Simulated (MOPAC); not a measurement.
# C3H4O (cyclopropanone) at PM6

Aim: the vertical ionisation energy of C3H4O (cyclopropanone) at PM6, from 2 runs. 

The results are computed with MOPAC 23.2.5.

8 further runs of the same task are left out: 2 that didn't finish, 6 set aside as unsound or not needed.

## Step 1: The molecule

The species is C3H4O (8 atoms), meant as a singlet with charge 0. As SMILES, `O=C1CC1`. Geometry: optimised at PM6.

Bond lengths: O1–C2 1.183 Å, C2–C3 1.484 Å, C2–C4 1.484 Å, C3–C4 1.542 Å, C3–H5 1.089 Å, C3–H6 1.089 Å, C4–H7 1.089 Å, C4–H8 1.089 Å. Some angles: O1–C2–C3 148.7°, O1–C2–C4 148.7°, C3–C2–C4 62.6°, C2–C3–C4 58.7°, C2–C4–C3 58.7°, C2–C3–H5 120.7°, C2–C3–H6 120.7°, C4–C3–H5 119.5°, C4–C3–H6 119.6°, C2–C4–H7 120.7°.

## Step 2: The harmonic vibrations at PM6

Contents of c3h4o.mop:

```
PM6 FORCE THERMO(298,398,100) AUX(PRECISION=9) THREADS=1
PM6 frequencies
O=C1CC1
O -1.867504 1 0.512689 1 0.882035 1
C -0.828762 1 0.230518 1 0.391048 1
C 0.541975 1 0.642574 1 -0.000798 1
C 0.027824 1 -0.786063 1 -0.268452 1
H 0.701428 1 1.321101 1 -0.837004 1
H 1.310999 1 0.804240 1 0.752604 1
H -0.170722 1 -1.102242 1 -1.291014 1
H 0.438694 1 -1.619768 1 0.298310 1
```

Command:

```bash
$ mopac c3h4o.mop
```

c3h4o.out:

```text
MOPAC v23.2.5
PM6 CALCULATION RESULTS
[...]
           Empirical Formula: C3 H4 O  =     8 atoms
      MOLECULAR POINT GROUP   :   C2v
[...]
 DIPOLE           X         Y         Z       TOTAL
 POINT-CHG.     2.202    -0.000     0.000     2.202
 HYBRID         0.130    -0.000     0.000     0.130
 SUM            2.331    -0.000     0.000     2.331
          GRADIENT NORM =   0.09311
[...]
          ZERO POINT ENERGY      36.046 KCAL/MOL
[...]
 FREQUENCY           393.81         O 1 -- C 2         +26.6% (123.0%)      0.0%
[...]
 FREQUENCY           441.08         O 1 -- C 2         +18.4% (105.2%)      0.0%
[...]
 FREQUENCY          2702.33         C 3 -- H 6         +24.6% ( 51.4%)     98.3%
[...]
 FREQUENCY          2722.84         C 3 -- H 6         +24.5% ( 51.1%)     98.2%
[...]
 FREQUENCY          2783.97         C 3 -- H 5         +24.7% ( 49.0%)     95.7%
[...]
 FREQUENCY          2786.04         C 4 -- H 8         +24.6% ( 48.9%)     96.2%
[...]
   TEMP. (K)   PARTITION FUNCTION   H.O.F.    ENTHALPY  HEAT CAPACITY ENTROPY
                                   KCAL/MOL   CAL/MOLE    CAL/K/MOL  CAL/K/MOL
 298.00  VIB.     0.1493D+01                   653.9508     7.1318     2.9912
         ROT.     0.1453D+05                   888.2803     2.9808    22.0267
         INT.     0.2170D+05                  1542.2311    10.1126    25.0180
         TRA.     0.4058D+27                  1480.4672     4.9680    37.9908
         TOT.                       -7.883    3022.6983    15.0806    63.0088
 298.00  VIB.     0.1493D+01                   653.9508     7.1318     2.9912
         ROT.     0.1453D+05                   888.2803     2.9808    22.0267
[...]
           FORCE CONSTANT IN CARTESIAN COORDINATES (Millidynes/A)
    ATOM   CHEMICAL       X               Y               Z
   NUMBER   SYMBOL  FORCE CONSTANT  FORCE CONSTANT  FORCE CONSTANT
      1       O       14.831221        0.552486        0.348223
      2       C       20.659816        3.293970        2.554116
      3       C        5.435417        7.772777        6.050386
      4       C        5.436550        7.771643        6.050387
      5       H        0.857376        1.574235        2.909369
      6       H        0.856544        1.578578        2.905858
      7       H        0.857663        1.578291        2.905027
      8       H        0.856830        1.573948        2.910202
[...]
 * JOB ENDED NORMALLY *
[...]
```

It took 0.08 s on 1 thread of Arm Neoverse N1, shared host.

## Step 3: The doublet cation: a single-point energy at PM6

Contents of mol.mop:

```
CHARGE=1 1SCF UHF DISP PM6 THREADS=1 AUX(PRECISION=6)
job C3H4O

O -1.867504 1 0.512689 1 0.882035 1
C -0.828762 1 0.230518 1 0.391048 1
C 0.541975 1 0.642574 1 -0.000798 1
C 0.027824 1 -0.786063 1 -0.268452 1
H 0.701428 1 1.321101 1 -0.837004 1
H 1.310999 1 0.804240 1 0.752604 1
H -0.170722 1 -1.102242 1 -1.291014 1
H 0.438694 1 -1.619768 1 0.298310 1
```

Command:

```bash
$ mopac mol.mop
```

mol.out, cut to the lines that bear on the results:

```text
MOPAC v23.2.5
PM6 CALCULATION RESULTS
[...]
           Empirical Formula: C3 H4 O  =     8 atoms
      MOLECULAR POINT GROUP   :   C2v
[...]
     SCF FIELD WAS ACHIEVED
[...]
                              SUM =        213.40551 KCAL/MOL = FINAL HEAT OF FORMATION
          TOTAL ENERGY            =       -702.31728 EV
          ELECTRONIC ENERGY       =      -2051.30336 EV
          CORE-CORE REPULSION     =       1348.98608 EV
          COSMO AREA              =         92.94 SQUARE ANGSTROMS
          COSMO VOLUME            =         75.12 CUBIC ANGSTROMS
          IONIZATION POTENTIAL    =         18.012939 EV
          ALPHA SOMO LUMO (EV)    =        -18.013 -7.003
          BETA  SOMO LUMO (EV)    =        -18.806 -9.089
          NO. OF ALPHA ELECTRONS  =         11
          NO. OF BETA  ELECTRONS  =         10
          MOLECULAR WEIGHT        =         56.0640         POINT GROUP:  C2v
[...]
              NET ATOMIC CHARGES AND DIPOLE CONTRIBUTIONS
  ATOM NO.   TYPE          CHARGE      No. of ELECS.   s-Pop       p-Pop
    1          O           0.196951        5.8030     1.86986     3.93319
    2          C           0.297555        3.7024     1.12246     2.57999
    3          C          -0.233087        4.2331     1.11927     3.11382
    4          C          -0.233105        4.2331     1.11923     3.11387
    5          H           0.242916        0.7571     0.75708
    6          H           0.242921        0.7571     0.75708
    7          H           0.242916        0.7571     0.75708
    8          H           0.242933        0.7571     0.75707
 DIPOLE           X         Y         Z       TOTAL
 POINT-CHG.     1.701    -0.462    -0.803     1.937
 HYBRID        -0.656     0.178     0.310     0.747
 SUM            1.045    -0.284    -0.494     1.190
[...]
                    (S**2)  =    0.791427
[...]
 * JOB ENDED NORMALLY *
[...]
```

Run time: 0.04 s. Hardware: 1 thread of Arm Neoverse N1, shared host.

## Step 4: What came out

At PM6:

```
                                          quantity           value
                     run 2, PM6: heat of formation   -7.9 kcal/mol
            run 2, PM6: lowest harmonic wavenumber        394 cm⁻¹
           run 2, PM6: highest harmonic wavenumber       2786 cm⁻¹
                     run 2, PM6: zero-point energy    150.8 kJ/mol
                      doublet cation: total energy    -25.80968 Eh
        doublet cation: HOMO energy (over α and β)       -18.01 eV
        doublet cation: LUMO energy (over α and β)        -9.09 eV
                 doublet cation: heat of formation  213.4 kcal/mol
                              doublet cation: ⟨S²⟩           0.791
vertical ionisation energy (to the doublet cation)        9.596 eV
```

**Reading.** The vertical ionisation energy comes to 9.60 eV (221 kcal/mol). All 18 modes (run 2, PM6) are real, so the shape is a minimum at this level.
